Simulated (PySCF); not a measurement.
# C5H7F: core binding energies at several levels of theory, part 3 of 4

PySCF 2.14.0. Atoms count from 0. The steps go on from the part before.

## (7) X-ray photoelectron lines: HF, X2C

The job: settings as JSON, then the geometry in Å.

```
{"job": {"kind": "xps", "xc": "HF"}, "charge": 0, "multiplicity": 1}
C      2.436521    -0.536701     0.481755
C      1.314635    -0.360305     0.061208
C     -0.046363    -0.132659    -0.417781
C     -1.077333    -0.960590     0.349732
C     -0.366505     1.358602    -0.356045
F     -1.612567     1.585272    -0.882186
H      3.433516    -0.699229     0.847991
H     -0.083914    -0.421958    -1.483967
H     -0.882227    -2.035796     0.235065
H     -1.046283    -0.719254     1.423150
H     -2.084689    -0.740411    -0.029696
H     -0.352748     1.708064     0.690864
H      0.374819     1.937448    -0.930886
```

With the program's defaults for keys left out, this is: delta-SCF UKS HF, pcX-2 on the ionised atom, pcseg-1 elsewhere, spin-free X2C.

The program printed:

```text
ground state, core basis on atom 0 (C), 150 functions
  cycle   1  E = -292.78234117  |g| = 6.02e-01
  cycle   2  E = -292.86289627  |g| = 3.26e-01
  cycle   3  E = -292.88343357  |g| = 7.80e-02
  cycle   4  E = -292.88507078  |g| = 2.68e-02
  cycle   5  E = -292.88524838  |g| = 5.79e-03
  cycle   6  E = -292.88525793  |g| = 1.70e-03
  cycle   7  E = -292.88525902  |g| = 4.91e-04
  E(ground) = -292.88525902 Eh
hole in C 1s of atom 0
  cycle   1  E = -281.64385851  |g| = 1.49e+00
  cycle   2  E = -281.90445262  |g| = 9.36e-01
  cycle   3  E = -282.19099983  |g| = 2.00e-01
  cycle   4  E = -282.20835835  |g| = 5.46e-02
  cycle   5  E = -282.21056951  |g| = 2.64e-02
  cycle   6  E = -282.21244116  |g| = 2.33e-02
  cycle   7  E = -282.21480854  |g| = 2.00e-02
  cycle   8  E = -282.21872322  |g| = 1.32e-02
  cycle   9  E = -282.21953378  |g| = 3.03e-03
  cycle  10  E = -282.21953582  |g| = 1.84e-03
  cycle  11  E = -282.21954336  |g| = 6.79e-04
  cycle  12  E = -282.21954389  |g| = 3.79e-04
  E(ion) = -282.21954389 Eh   <S^2> = 1.1052   hole on atom = 1.000   binding energy = 290.229 eV
ground state, core basis on atom 1 (C), 150 functions
  cycle   1  E = -292.88686503  |g| = 2.75e-02
  cycle   2  E = -292.88694007  |g| = 9.34e-03
  cycle   3  E = -292.88695524  |g| = 5.62e-03
  cycle   4  E = -292.88696260  |g| = 3.39e-04
  E(ground) = -292.88696260 Eh
hole in C 1s of atom 1
  cycle   1  E = -281.63816208  |g| = 1.50e+00
  cycle   2  E = -281.84342525  |g| = 9.96e-01
  cycle   3  E = -282.17268218  |g| = 2.29e-01
  cycle   4  E = -282.19475064  |g| = 5.35e-02
  cycle   5  E = -282.19711088  |g| = 2.87e-02
  cycle   6  E = -282.19906060  |g| = 2.68e-02
  cycle   7  E = -282.20231875  |g| = 2.49e-02
  cycle   8  E = -282.20958982  |g| = 1.74e-02
  cycle   9  E = -282.21109137  |g| = 9.10e-03
  cycle  10  E = -282.21092580  |g| = 8.25e-03
  cycle  11  E = -282.21124674  |g| = 1.49e-03
  cycle  12  E = -282.21124912  |g| = 9.92e-04
  cycle  13  E = -282.21125347  |g| = 1.94e-04
  E(ion) = -282.21125347 Eh   <S^2> = 1.2673   hole on atom = 1.000   binding energy = 290.501 eV
ground state, core basis on atom 2 (C), 150 functions
  cycle   1  E = -292.88556320  |g| = 3.04e-02
  cycle   2  E = -292.88568619  |g| = 5.56e-03
  cycle   3  E = -292.88569437  |g| = 2.46e-03
  cycle   4  E = -292.88569589  |g| = 4.14e-04
  E(ground) = -292.88569589 Eh
hole in C 1s of atom 2
  cycle   1  E = -281.61131323  |g| = 1.50e+00
  cycle   2  E = -281.92573792  |g| = 8.27e-01
  cycle   3  E = -282.15554197  |g| = 1.58e-01
  cycle   4  E = -282.16548556  |g| = 5.78e-02
  cycle   5  E = -282.16723589  |g| = 1.78e-02
  cycle   6  E = -282.16767925  |g| = 1.05e-02
  cycle   7  E = -282.16794958  |g| = 4.98e-03
  cycle   8  E = -282.16802221  |g| = 2.85e-03
  cycle   9  E = -282.16804472  |g| = 2.50e-03
  cycle  10  E = -282.16806801  |g| = 2.35e-03
  cycle  11  E = -282.16814045  |g| = 1.94e-03
  cycle  12  E = -282.16823196  |g| = 1.23e-03
  cycle  13  E = -282.16826750  |g| = 5.88e-04
  cycle  14  E = -282.16827123  |g| = 2.27e-04
  E(ion) = -282.16827123 Eh   <S^2> = 0.8152   hole on atom = 1.000   binding energy = 291.636 eV
ground state, core basis on atom 3 (C), 150 functions
  cycle   1  E = -292.88111743  |g| = 2.50e-02
  cycle   2  E = -292.88118043  |g| = 6.22e-03
  cycle   3  E = -292.88118715  |g| = 3.62e-03
  cycle   4  E = -292.88119032  |g| = 6.00e-04
  cycle   5  E = -292.88119043  |g| = 1.67e-04
  E(ground) = -292.88119043 Eh
hole in C 1s of atom 3
  cycle   1  E = -281.64538756  |g| = 1.49e+00
  cycle   2  E = -282.00546404  |g| = 7.51e-01
  cycle   3  E = -282.19069381  |g| = 1.04e-01
  cycle   4  E = -282.19523502  |g| = 2.76e-02
  cycle   5  E = -282.19579329  |g| = 1.74e-02
  cycle   6  E = -282.19623166  |g| = 9.61e-03
  cycle   7  E = -282.19646575  |g| = 3.27e-03
  cycle   8  E = -282.19649085  |g| = 1.35e-03
  cycle   9  E = -282.19649513  |g| = 9.74e-04
  cycle  10  E = -282.19649763  |g| = 8.73e-04
  cycle  11  E = -282.19650207  |g| = 7.72e-04
  cycle  12  E = -282.19650966  |g| = 6.11e-04
  cycle  13  E = -282.19651669  |g| = 4.38e-04
  E(ion) = -282.19651669 Eh   <S^2> = 0.7884   hole on atom = 1.000   binding energy = 290.745 eV
ground state, core basis on atom 4 (C), 150 functions
  cycle   1  E = -292.88621473  |g| = 3.35e-02
  cycle   2  E = -292.88636954  |g| = 6.88e-03
  cycle   3  E = -292.88637980  |g| = 3.24e-03
  cycle   4  E = -292.88638216  |g| = 6.78e-04
  cycle   5  E = -292.88638232  |g| = 3.00e-04
  E(ground) = -292.88638232 Eh
hole in C 1s of atom 4
  cycle   1  E = -281.56325768  |g| = 1.49e+00
  cycle   2  E = -281.89705467  |g| = 8.07e-01
  cycle   3  E = -282.09915349  |g| = 1.52e-01
  cycle   4  E = -282.10738422  |g| = 4.92e-02
  cycle   5  E = -282.10854307  |g| = 1.93e-02
  cycle   6  E = -282.10911021  |g| = 1.34e-02
  cycle   7  E = -282.10947112  |g| = 8.31e-03
  cycle   8  E = -282.10965339  |g| = 3.33e-03
  cycle   9  E = -282.10968452  |g| = 1.82e-03
  cycle  10  E = -282.10969384  |g| = 1.15e-03
  cycle  11  E = -282.10969962  |g| = 7.42e-04
  cycle  12  E = -282.10970202  |g| = 6.54e-04
  cycle  13  E = -282.10970442  |g| = 5.97e-04
  cycle  14  E = -282.10971012  |g| = 4.44e-04
  E(ion) = -282.10971012 Eh   <S^2> = 0.8002   hole on atom = 1.000   binding energy = 293.248 eV
ground state, core basis on atom 5 (F), 150 functions
  cycle   1  E = -292.93564419  |g| = 3.85e-02
  cycle   2  E = -292.93573167  |g| = 8.41e-03
  cycle   3  E = -292.93574040  |g| = 4.58e-03
  cycle   4  E = -292.93574333  |g| = 5.45e-04
  cycle   5  E = -292.93574348  |g| = 2.23e-04
  E(ground) = -292.93574348 Eh
hole in F 1s of atom 5
  cycle   1  E = -266.62794337  |g| = 2.56e+00
  cycle   2  E = -267.29688904  |g| = 1.16e+00
  cycle   3  E = -267.51767224  |g| = 8.33e-02
  cycle   4  E = -267.51950516  |g| = 1.86e-02
  cycle   5  E = -267.51972140  |g| = 1.01e-02
  cycle   6  E = -267.51978372  |g| = 4.31e-03
  cycle   7  E = -267.51979658  |g| = 1.33e-03
  cycle   8  E = -267.51979838  |g| = 5.06e-04
  cycle   9  E = -267.51979882  |g| = 2.06e-04
  E(ion) = -267.51979882 Eh   <S^2> = 0.7615   hole on atom = 1.000   binding energy = 691.603 eV
```

Wall time 30 s (1 thread of Arm Neoverse V1, shared host); peak memory 0.67 GiB.

The holes in one table. −ε is the ground-state orbital energy:

| hole | stands for | environment | ΔSCF (eV) | −ε (eV) | ⟨S²⟩ |
| --- | --- | --- | --- | --- | --- |
| C1s on C0 | C0 | terminal alkyne carbon | 290.23 (doubtful) | 305.9 | 1.105 |
| C1s on C1 | C1 | alkyne carbon | 290.50 (doubtful) | 306.1 | 1.267 |
| C1s on C2 | C2 | propargylic sp3 CH | 291.64 | 306.8 | 0.815 |
| C1s on C3 | C3 | methyl carbon | 290.74 | 305.7 | 0.788 |
| C1s on C4 | C4 | sp3 CH2 bonded to F | 293.25 | 308.1 | 0.800 |
| F1s on F5 | F5 | fluorine on an sp3 carbon | 691.60 | 715.9 | 0.761 |

Doubtful: the ion did not converge, its hole moved, or its ⟨S²⟩ is well above 0.75.

## (8) X-ray photoelectron lines: SCAN, X2C

Same as in step 7 but for these lines:

```diff
@@ -1,2 +1,2 @@
-{"job": {"kind": "xps", "xc": "HF"}, "charge": 0, "multiplicity": 1}
+{"job": {"kind": "xps", "basis": "pcX-1"}, "charge": 0, "multiplicity": 1}
 C      2.436521    -0.536701     0.481755
```

With the program's defaults for keys left out, this is: delta-SCF UKS SCAN, pcX-1 on the ionised atom, pcseg-1 elsewhere, spin-free X2C.

The program printed:

```text
ground state, core basis on atom 0 (C), 129 functions
  cycle   1  E = -294.41532670  |g| = 5.54e-01
  cycle   2  E = -294.37861456  |g| = 7.27e-01
  cycle   3  E = -294.48155384  |g| = 1.21e-01
  cycle   4  E = -294.48414430  |g| = 2.99e-02
  cycle   5  E = -294.48432548  |g| = 9.25e-03
  cycle   6  E = -294.48433247  |g| = 7.07e-03
  cycle   7  E = -294.48434388  |g| = 2.35e-03
  cycle   8  E = -294.48434617  |g| = 3.04e-04
  E(ground) = -294.49122102 Eh
hole in C 1s of atom 0
  cycle   1  E = -283.24100045  |g| = 1.50e+00
  cycle   2  E = -281.42904203  |g| = 2.26e+00
  cycle   3  E = -283.62680727  |g| = 6.22e-01
  cycle   4  E = -283.75552476  |g| = 3.76e-01
  cycle   5  E = -283.78862154  |g| = 2.15e-01
  cycle   6  E = -283.80864173  |g| = 4.28e-02
  cycle   7  E = -283.80979935  |g| = 1.39e-02
  cycle   8  E = -283.81003727  |g| = 1.07e-02
  cycle   9  E = -283.81021732  |g| = 5.73e-03
  cycle  10  E = -283.81031536  |g| = 3.69e-03
  cycle  11  E = -283.81032714  |g| = 1.26e-03
  cycle  12  E = -283.81032897  |g| = 5.35e-04
  cycle  13  E = -283.81032837  |g| = 1.90e-04
  E(ion) = -283.81635359 Eh   <S^2> = 0.8282   hole on atom = 1.000   binding energy = 290.478 eV
ground state, core basis on atom 1 (C), 129 functions
  cycle   1  E = -294.48254238  |g| = 6.48e-02
  cycle   2  E = -294.47527797  |g| = 1.78e-01
  cycle   3  E = -294.48352360  |g| = 8.72e-03
  cycle   4  E = -294.48353883  |g| = 4.94e-03
  cycle   5  E = -294.48354472  |g| = 1.13e-03
  cycle   6  E = -294.48354595  |g| = 3.19e-04
  E(ground) = -294.49064067 Eh
hole in C 1s of atom 1
  cycle   1  E = -283.23084382  |g| = 1.51e+00
  cycle   2  E = -282.17388073  |g| = 2.00e+00
  cycle   3  E = -283.46264818  |g| = 8.55e-01
  cycle   4  E = -283.72589012  |g| = 3.36e-01
  cycle   5  E = -283.78244938  |g| = 1.29e-01
  cycle   6  E = -283.79217341  |g| = 3.26e-02
  cycle   7  E = -283.79286634  |g| = 1.66e-02
  cycle   8  E = -283.79319834  |g| = 1.05e-02
  cycle   9  E = -283.79350310  |g| = 6.39e-03
  cycle  10  E = -283.79363531  |g| = 2.82e-03
  cycle  11  E = -283.79365115  |g| = 1.31e-03
  cycle  12  E = -283.79365331  |g| = 6.11e-04
  cycle  13  E = -283.79365315  |g| = 2.13e-04
  E(ion) = -283.79964667 Eh   <S^2> = 0.8586   hole on atom = 1.000   binding energy = 290.917 eV
ground state, core basis on atom 2 (C), 129 functions
  cycle   1  E = -294.48244933  |g| = 4.74e-02
  cycle   2  E = -294.48053609  |g| = 9.63e-02
  cycle   3  E = -294.48280332  |g| = 2.47e-02
  cycle   4  E = -294.48295639  |g| = 4.34e-03
  cycle   5  E = -294.48295934  |g| = 1.65e-03
  cycle   6  E = -294.48295987  |g| = 3.31e-04
  E(ground) = -294.48916512 Eh
hole in C 1s of atom 2
  cycle   1  E = -283.19735352  |g| = 1.51e+00
  cycle   2  E = -282.18723659  |g| = 2.02e+00
  cycle   3  E = -283.52580893  |g| = 6.90e-01
  cycle   4  E = -283.61979897  |g| = 5.10e-01
  cycle   5  E = -283.75569163  |g| = 9.62e-02
  cycle   6  E = -283.75906477  |g| = 4.78e-02
  cycle   7  E = -283.75981871  |g| = 1.13e-02
  cycle   8  E = -283.75988750  |g| = 4.22e-03
  cycle   9  E = -283.75991253  |g| = 2.07e-03
  cycle  10  E = -283.75992681  |g| = 1.48e-03
  cycle  11  E = -283.75993486  |g| = 1.03e-03
  cycle  12  E = -283.75993990  |g| = 6.61e-04
  cycle  13  E = -283.75994252  |g| = 3.55e-04
  E(ion) = -283.76571989 Eh   <S^2> = 0.7721   hole on atom = 1.000   binding energy = 291.800 eV
ground state, core basis on atom 3 (C), 129 functions
  cycle   1  E = -294.48118180  |g| = 4.14e-02
  cycle   2  E = -294.48089492  |g| = 5.26e-02
  cycle   3  E = -294.48152512  |g| = 1.02e-02
  cycle   4  E = -294.48153012  |g| = 9.13e-03
  cycle   5  E = -294.48155469  |g| = 1.43e-03
  cycle   6  E = -294.48155317  |g| = 2.51e-04
  E(ground) = -294.48796303 Eh
hole in C 1s of atom 3
  cycle   1  E = -283.23720359  |g| = 1.50e+00
  cycle   2  E = -282.55453029  |g| = 1.79e+00
  cycle   3  E = -283.68351064  |g| = 4.77e-01
  cycle   4  E = -283.64816621  |g| = 5.12e-01
  cycle   5  E = -283.79106486  |g| = 7.36e-02
  cycle   6  E = -283.79364373  |g| = 2.37e-02
  cycle   7  E = -283.79394069  |g| = 4.80e-03
  cycle   8  E = -283.79395563  |g| = 2.86e-03
  cycle   9  E = -283.79396091  |g| = 1.20e-03
  cycle  10  E = -283.79396208  |g| = 8.58e-04
  cycle  11  E = -283.79396334  |g| = 4.92e-04
  E(ion) = -283.79952059 Eh   <S^2> = 0.7679   hole on atom = 1.000   binding energy = 290.847 eV
ground state, core basis on atom 4 (C), 129 functions
  cycle   1  E = -294.48098349  |g| = 4.58e-02
  cycle   2  E = -294.48054701  |g| = 6.14e-02
  cycle   3  E = -294.48143675  |g| = 7.95e-03
  cycle   4  E = -294.48143632  |g| = 7.49e-03
  cycle   5  E = -294.48144895  |g| = 2.79e-03
  cycle   6  E = -294.48145239  |g| = 3.44e-04
  E(ground) = -294.48707269 Eh
hole in C 1s of atom 4
  cycle   1  E = -283.15788460  |g| = 1.50e+00
  cycle   2  E = -279.91646917  |g| = 2.61e+00
  cycle   3  E = -282.89465935  |g| = 1.34e+00
  cycle   4  E = -283.63921056  |g| = 4.19e-01
  cycle   5  E = -283.68453016  |g| = 2.49e-01
  cycle   6  E = -283.70246440  |g| = 1.03e-01
  cycle   7  E = -283.70684711  |g| = 4.63e-02
  cycle   8  E = -283.70792336  |g| = 1.26e-02
  cycle   9  E = -283.70801618  |g| = 3.23e-03
  cycle  10  E = -283.70802351  |g| = 1.95e-03
  cycle  11  E = -283.70802725  |g| = 6.71e-04
  cycle  12  E = -283.70802771  |g| = 3.46e-04
  E(ion) = -283.71398206 Eh   <S^2> = 0.7725   hole on atom = 1.000   binding energy = 293.151 eV
ground state, core basis on atom 5 (F), 129 functions
  cycle   1  E = -294.47823140  |g| = 4.72e-02
  cycle   2  E = -294.47793497  |g| = 5.10e-02
  cycle   3  E = -294.47851639  |g| = 1.71e-02
  cycle   4  E = -294.47853349  |g| = 1.35e-02
  cycle   5  E = -294.47857907  |g| = 3.05e-03
  cycle   6  E = -294.47857871  |g| = 3.95e-04
  E(ground) = -294.48691681 Eh
hole in F 1s of atom 5
  cycle   1  E = -268.14694470  |g| = 2.57e+00
  cycle   2  E = -266.66824471  |g| = 2.52e+00
  cycle   3  E = -268.18617887  |g| = 1.19e+00
  cycle   4  E = -268.93366280  |g| = 4.25e-01
  cycle   5  E = -268.88393320  |g| = 4.95e-01
  cycle   6  E = -269.01408642  |g| = 9.67e-02
  cycle   7  E = -269.01830416  |g| = 1.97e-02
  cycle   8  E = -269.01848824  |g| = 5.51e-03
  cycle   9  E = -269.01850422  |g| = 1.32e-03
  cycle  10  E = -269.01850561  |g| = 8.36e-04
  cycle  11  E = -269.01850593  |g| = 2.12e-04
  E(ion) = -269.03190207 Eh   <S^2> = 0.7565   hole on atom = 1.000   binding energy = 692.666 eV
```

It took 40 s on 1 thread of Arm Neoverse V1, shared host; peak memory 0.59 GiB.

Binding energies by hole, beside the orbital energy of the ground state; the difference holds orbital relaxation and, for a density functional, its self-interaction error:

| hole | stands for | environment | ΔSCF (eV) | −ε (eV) | ⟨S²⟩ |
| --- | --- | --- | --- | --- | --- |
| C1s on C0 | C0 | terminal alkyne carbon | 290.48 | 273.6 | 0.828 |
| C1s on C1 | C1 | alkyne carbon | 290.92 (doubtful) | 273.8 | 0.859 |
| C1s on C2 | C2 | propargylic sp3 CH | 291.80 | 274.7 | 0.772 |
| C1s on C3 | C3 | methyl carbon | 290.85 | 273.6 | 0.768 |
| C1s on C4 | C4 | sp3 CH2 bonded to F | 293.15 | 275.8 | 0.773 |
| F1s on F5 | F5 | fluorine on an sp3 carbon | 692.67 | 666.0 | 0.757 |

Doubtful: the ion did not converge, its hole moved, or its ⟨S²⟩ is well above 0.75.

(Continued in part 4 of 4.)
